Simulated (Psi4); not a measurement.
# F2 (fluorine): revPBE/cc-pVTZ

What is the vertical ionisation energy of F2 (fluorine) at revPBE/cc-pVTZ? 

The results are computed with Psi4 1.11.

4 further runs of the same task are left out: 4 that didn't finish.

## Step 1: Starting point

F2: 2 atoms, total charge 0, spin state singlet. SMILES: `FF`. The shape is that of a PBE0-D4/def2-TZVP optimisation.

Bond lengths: F1–F2 1.376 Å.

## Step 2: Energy and gradient at revPBE/cc-pVTZ

Contents of run.py:

```python
import numpy as np
from ase.calculators.psi4 import Psi4
from ase import Atoms

a = Atoms(['F', 'F'], positions=[
    [-0.583900, 0.212400, -0.295000],
    [0.583900, -0.212400, 0.295000],
])
calc = Psi4(atoms=a, method='revpbe', basis='cc-pVTZ', memory='1600MB', num_threads=1, charge=0, multiplicity=1, label='f2')
calc.psi4.set_options({'puream': True, 'e_convergence': 1e-09, 'd_convergence': 1e-08, 'scf_type': 'pk', 'dft_radial_points': 99, 'dft_spherical_points': 590})
a.calc = calc

forces = a.get_forces()
print(f'energy: {a.get_potential_energy():.6f} eV')
print('forces / eV A^-1')
print(np.round(forces, 5))
```

Started as:

```sh
$ python run.py
```

f2.dat:

```text
[...]
  Running in c1 symmetry.
[...]
  Nuclear repulsion =   31.159450748216873
[...]
  Multiplicity = 1
[...]
  Nalpha       = 9
  Nbeta        = 9
[...]
    Number of basis functions: 60
[...]
   @RKS iter   1:  -199.51642859902239   -1.83616e-01   3.83460e-03 DIIS/ADIIS
[...]
   @RKS iter   7:  -199.52814272256401   -6.67910e-12   2.53795e-09 DIIS
[...]
    Orbital Energies [Eh]
    ---------------------
    Doubly Occupied:
       1A    -24.364566     2A    -24.364558     3A     -1.256052
       4A     -0.997588     5A     -0.558206     6A     -0.465303
       7A     -0.465303     8A     -0.327636     9A     -0.327636
[...]
  @RKS Final Energy:  -199.52814272256401
   => Energetics <=
    Nuclear Repulsion Energy =             31.1594507482168730
    One-Electron Energy =                -340.2285520288149883
    Two-Electron Energy =                 130.2583013817930748
    DFT Exchange-Correlation Energy =     -20.7173428237590045
    Empirical Dispersion Energy =           0.0000000000000000
    VV10 Nonlocal Energy =                  0.0000000000000000
    Total Energy =                       -199.5281427225640130
[...]
 Multipole Moments:
 ------------------------------------------------------------------------------------
     Multipole            Electronic (a.u.)      Nuclear  (a.u.)        Total (a.u.)
 ------------------------------------------------------------------------------------
 L = 1.  Multiply by 2.5417464519 to convert [e a0] to [Debye]
 Dipole X            :          0.0000000            0.0000000            0.0000000
 Dipole Y            :         -0.0000000            0.0000000           -0.0000000
 Dipole Z            :          0.0000000            0.0000000            0.0000000
 Magnitude           :                                                    0.0000000
[...]
  -Total Gradient:
     Atom            X                  Y                   Z
    ------   -----------------  -----------------  -----------------
       1        0.028766340105    -0.010464070283     0.014533430949
       2       -0.028766340105     0.010464070283    -0.014533430949
[...]
```

The script printed:

```text
energy: -5429.437314 eV
forces / eV A^-1
[[-1.47922  0.53808 -0.74734]
 [ 1.47922 -0.53808  0.74734]]
```

It took 6.6 s on 1 thread of Intel Xeon Platinum 8259CL at 2.50GHz (Skylake/Cascade Lake), shared host; peak memory 0.45 GiB.

## Step 3: The doublet cation: the energy at U-revPBE/cc-pVTZ

Contents of calc.py:

```python
import psi4

psi4.set_memory(1600000000)
psi4.set_num_threads(1)
psi4.set_output_file('run.log', False)

geom = psi4.geometry("""
1 2
F     -0.583900     0.212400    -0.295000
F      0.583900    -0.212400     0.295000
symmetry c1
""")

psi4.set_options({
    'basis': 'cc-pVTZ',
    'reference': 'uks',
    'puream': True,
    'e_convergence': 1e-09,
    'd_convergence': 1e-08,
    'scf_type': 'pk',
    'dft_radial_points': 99,
    'dft_spherical_points': 590,
    'maxiter': 100,
})

e, wfn = psi4.energy("revpbe", molecule=geom, return_wfn=True)
psi4.oeprop(wfn, "MULLIKEN_CHARGES", "MAYER_INDICES", "QUADRUPOLE")
print(f'revpbe energy: {e:.10f} Eh')
```

Started as:

```sh
$ python calc.py
```

run.log, shortened:

```text
[...]
  Running in c1 symmetry.
[...]
  Nuclear repulsion =   31.159450748216873
[...]
  Multiplicity = 2
[...]
  Nalpha       = 9
  Nbeta        = 8
[...]
    Number of basis functions: 60
[...]
   @UKS iter   1:  -198.92006846630500    4.12744e-01   6.88967e-03 DIIS/ADIIS
[...]
   @UKS iter   8:  -198.97582411602210   -3.72324e-12   2.75967e-09 DIIS
[...]
   @S^2 Observed:                7.513865746E-01
[...]
  @UKS Final Energy:  -198.97582411602210
   => Energetics <=
    Nuclear Repulsion Energy =             31.1594507482168730
    One-Electron Energy =                -331.3227126322868799
    Two-Electron Energy =                 121.3969314972620737
    DFT Exchange-Correlation Energy =     -20.2094937292141914
    Empirical Dispersion Energy =           0.0000000000000000
    VV10 Nonlocal Energy =                  0.0000000000000000
    Total Energy =                       -198.9758241160220962
[...]
 Multipole Moments:
 ------------------------------------------------------------------------------------
     Multipole            Electronic (a.u.)      Nuclear  (a.u.)        Total (a.u.)
 ------------------------------------------------------------------------------------
 L = 1.  Multiply by 2.5417464519 to convert [e a0] to [Debye]
 Dipole X            :          0.0000001            0.0000000            0.0000001
 Dipole Y            :          0.0000000            0.0000000            0.0000000
 Dipole Z            :          0.0000000            0.0000000            0.0000000
 Magnitude           :                                                    0.0000001
 L = 2.  Multiply by 1.3450342976 to convert [e a0^2] to [Debye ang]
 Quadrupole XX       :        -33.8513260           30.4090578           -3.4422682
 Quadrupole XY       :          0.0000000           -0.0000000            0.0000000
[...]
  Mulliken Charges: (a.u.)
   Center  Symbol    Alpha    Beta     Spin     Total
       1     F     4.50000  4.00000  0.50000  0.50000
       2     F     4.50000  4.00000  0.50000  0.50000
   Total alpha =  9.00000, Total beta =  8.00000, Total charge =  1.00000
  Mayer Bond Indices:
  Total Bond Index:
  Irrep: 1 Size: 2 x 2
                 1                   2
[...]
```

On the terminal:

```text
revpbe energy: -198.9758241160 Eh
```

Run time: 6 s. Hardware: 1 thread of Intel Xeon Platinum 8259CL at 2.50GHz (Skylake/Cascade Lake), shared host; peak memory 0.43 GiB.

## Step 4: Results

Level: revPBE/cc-pVTZ.

| quantity | value |
| --- | --- |
| singlet F2: total energy | -199.52814 Eh |
| singlet F2: dipole moment | 0.00 D |
| singlet F2: HOMO energy | -8.92 eV |
| singlet F2: LUMO energy | -4.68 eV |
| singlet F2: HOMO–LUMO gap | 4.24 eV |
| singlet F2: largest force on an atom | 1.742 eV/Å |
| doublet cation: total energy | -198.97582 Eh |
| doublet cation: HOMO energy (highest over α and β) | -21.57 eV |
| doublet cation: LUMO energy (lowest over α and β) | -21.20 eV |
| doublet cation: ⟨S²⟩ | 0.751 |
| vertical ionisation energy (to the doublet cation) | 15.029 eV |

What this shows: Removing an electron at fixed nuclei costs 15.03 eV (347 kcal/mol). The largest force (singlet F2) is 1.74 eV/Å: the shape isn't a stationary point for this species at this level. The negative HOMO energy of the first species, 8.92 eV, lies 6.11 eV below that difference.
